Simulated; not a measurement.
Job for the program: R-CCSD(T)/aug-cc-pV(D+d)Z on CH3Cl (SMILES CCl) with ghost functions, monomers drawn apart or pushed together. Files ending in .json are basis or fitting sets from the Basis Set Exchange.

Input:
```yaml
crystal:
  periodic: [false, false, false]
  atoms:
    - {symbol: C, position_ang: [0.43798334, 0.30747458, 4.35081769]}
    - {symbol: Cl, position_ang: [-0.82138606, -0.96028706, 4.16704726]}
    - {symbol: H, position_ang: [0.00608828, 1.13642910, 4.90338814]}
    - {symbol: H, position_ang: [1.27337232, -0.12135736, 4.89603593]}
    - {symbol: H, position_ang: [0.74366931, 0.62162690, 3.35774680]}
basis:
  gaussian:
    orbitals: aug-cc-pV_D+d_Z.json
    ghost_atoms:
      - {symbol: C, position_ang: [0.54158541, -0.47513715, 0.21440206]}
      - {symbol: C, position_ang: [-0.39644416, 0.46075376, 0.22515610]}
      - {symbol: H, position_ang: [0.53829570, -1.28306080, 0.93615322]}
      - {symbol: H, position_ang: [1.34178418, -0.47278051, -0.51613677]}
      - {symbol: H, position_ang: [-0.40370765, 1.26947999, -0.49598543]}
      - {symbol: H, position_ang: [-1.19576630, 0.44792732, 0.95627562]}
magnetization: {spin_polarized: false}
correlation: {method: ccsd_t, electrons: outside_noble_gas}
scf: {lower_state_search: off}
```

The head of its log:

```
WARN dft: RAYON_NUM_THREADS=1 ignored (pool sized by the plan → 1); use --threads N
Functional definition: HF
these checks for a lower state are left out or cut short: stability, starts, cluster_reference, orbital_swaps, neighbouring_geometries, increment
integrals: 0.47 GiB planned
1377 factors; integrals over basis functions are off by at most 7.9e-4 eV
mean field: 0.38 GiB planned
mean field evaluation 1: about -13581.1755 eV, gradient 1.5e1 eV
mean field evaluation 2: about -13581.1759 eV, gradient 1.5e1 eV
mean field evaluation 4: about -13581.8513 eV, gradient 1.7e0 eV
mean field evaluation 8: about -13581.8612 eV, gradient 3.7e-5 eV
mean field -13581.86118442 eV, -499.1241924112 hartree, gradient 1.3e-6 eV, S^2 0.000000; 0 other end points of the search recorded, 0 dependent functions left out
6 core orbitals not correlated
reference -13581.86118442 eV, -499.1241924112 hartree; 7, 7 occupied and 151, 151 virtual orbitals, 1377 factors
```

Q: What total energy does the run end on?

A: -499.4723 hartree (reference determinant -499.1242, T1 diagnostic 0.008).
